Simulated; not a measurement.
Wurtzite ZnSe (metastable phase), treated with revPBE (PAW).

Run with plane-wave cutoff 520 eV, 12×12×6 k mesh (along the axes of the cell as run), Fermi–Dirac smearing 0.01 eV, scalar-relativistic PAW data made under PBE.

Response to compression and expansion (c/a stays at 1.643):

Shape and atoms are relaxed at each volume.

```
V (Å³/atom)  P (GPa)  direct gap at Γ (eV)
-----------  -------  --------------------
23.279          2.32                 1.365
23.764          1.10                 1.286
24.249          0.01                 1.206
24.734         -0.97                 1.129
25.219         -1.84                 1.057
```

A straight line through the gaps at Γ against ln V gives a volume deformation potential dE_g(Γ)/d ln V of -3.9 eV: the gap at Γ widens under compression.

Note: the volume lies 8 % above that of the published cell; the bulk modulus comes from volumes at which shape and atoms were relaxed.

Spin–orbit coupling is not included.
